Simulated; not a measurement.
Pulling on the S1–H2 bond in SH (multiplicity 2 held). Energies count from the point at 1.347 Å.


Signs of static correlation in cc-pV(D+d)Z, with CASSCF(7,5), from runs.

```json
[
 {"R (Å)": "1.078", "T1 of restricted CCSD": "0.014", "⟨S²⟩ of UHF": "0.760", "largest double amplitude of restricted CCSD": "0.043", "weight of the CASSCF reference in MRCISD": "0.948", "CASSCF natural occupations": "2.00 2.00 1.99 1.00 0.02"},
 {"R (Å)": "1.213", "T1 of restricted CCSD": "0.014", "⟨S²⟩ of UHF": "0.760", "largest double amplitude of restricted CCSD": "0.043", "weight of the CASSCF reference in MRCISD": "0.946", "CASSCF natural occupations": "2.00 1.99 1.99 1.00 0.02"},
 {"R (Å)": "1.347", "T1 of restricted CCSD": "0.014", "⟨S²⟩ of UHF": "0.760", "largest double amplitude of restricted CCSD": "0.056", "weight of the CASSCF reference in MRCISD": "0.946", "CASSCF natural occupations": "2.00 2.00 1.98 1.00 0.03"},
 {"R (Å)": "1.482", "T1 of restricted CCSD": "0.015", "⟨S²⟩ of UHF": "0.760", "largest double amplitude of restricted CCSD": "0.082", "weight of the CASSCF reference in MRCISD": "0.945", "CASSCF natural occupations": "2.00 2.00 1.96 1.00 0.04"},
 {"R (Å)": "1.617", "T1 of restricted CCSD": "0.017", "⟨S²⟩ of UHF": "0.764", "largest double amplitude of restricted CCSD": "0.113", "weight of the CASSCF reference in MRCISD": "0.945", "CASSCF natural occupations": "2.00 2.00 1.94 1.00 0.06"},
 {"R (Å)": "1.819", "T1 of restricted CCSD": "0.021", "⟨S²⟩ of UHF": "0.952", "largest double amplitude of restricted CCSD": "[?]", "weight of the CASSCF reference in MRCISD": "0.945", "CASSCF natural occupations": "2.00 2.00 1.90 1.00 0.11"},
 {"R (Å)": "2.021", "T1 of restricted CCSD": "0.028", "⟨S²⟩ of UHF": "1.317", "largest double amplitude of restricted CCSD": "0.236", "weight of the CASSCF reference in MRCISD": "0.945", "CASSCF natural occupations": "2.00 2.00 1.82 1.00 0.18"},
 {"R (Å)": "2.358", "T1 of restricted CCSD": "[?]", "⟨S²⟩ of UHF": "1.598", "largest double amplitude of restricted CCSD": "0.353", "weight of the CASSCF reference in MRCISD": "0.946", "CASSCF natural occupations": "2.00 2.00 1.62 1.00 0.38"},
 {"R (Å)": "2.695", "T1 of restricted CCSD": "0.158", "⟨S²⟩ of UHF": "1.698", "largest double amplitude of restricted CCSD": "0.364", "weight of the CASSCF reference in MRCISD": "0.946", "CASSCF natural occupations": "2.00 2.00 1.40 1.00 0.60"},
 {"R (Å)": "3.099", "T1 of restricted CCSD": "0.287", "⟨S²⟩ of UHF": "1.739", "largest double amplitude of restricted CCSD": "0.160", "weight of the CASSCF reference in MRCISD": "0.946", "CASSCF natural occupations": "2.00 2.00 1.22 1.00 0.78"},
 {"R (Å)": "3.638", "T1 of restricted CCSD": "0.132", "⟨S²⟩ of UHF": "1.754", "largest double amplitude of restricted CCSD": "0.688", "weight of the CASSCF reference in MRCISD": "0.947", "CASSCF natural occupations": "2.00 2.00 1.10 1.00 0.90"},
 {"R (Å)": "4.312", "T1 of restricted CCSD": "0.373", "⟨S²⟩ of UHF": "1.757", "largest double amplitude of restricted CCSD": "0.093", "weight of the CASSCF reference in MRCISD": "0.947", "CASSCF natural occupations": "2.00 2.00 1.03 1.00 0.97"},
 {"R (Å)": "5.389", "T1 of restricted CCSD": "0.381", "⟨S²⟩ of UHF": "1.758", "largest double amplitude of restricted CCSD": "0.095", "weight of the CASSCF reference in MRCISD": "0.947", "CASSCF natural occupations": "2.00 2.00 1.00 1.00 1.00"}
]
```

Task: Fill in the missing entries.

Result: 
- 1.819, largest double amplitude of restricted CCSD: 0.169
- 2.358, T1 of restricted CCSD: 0.060

Doubts at one or more of the structures used: a restricted determinant that unrestricted orbitals would lower (RO-CCSD(T)/cc-pV(D+d)Z); other coupled-cluster roots lie near (RO-CCSD(T)/cc-pV(D+d)Z); T1 above 0.05 (RO-CCSD(T)/cc-pV(D+d)Z, U-CCSD(T)/cc-pV(D+d)Z); a spin-contaminated determinant (U-CCSD(T)/cc-pV(D+d)Z).
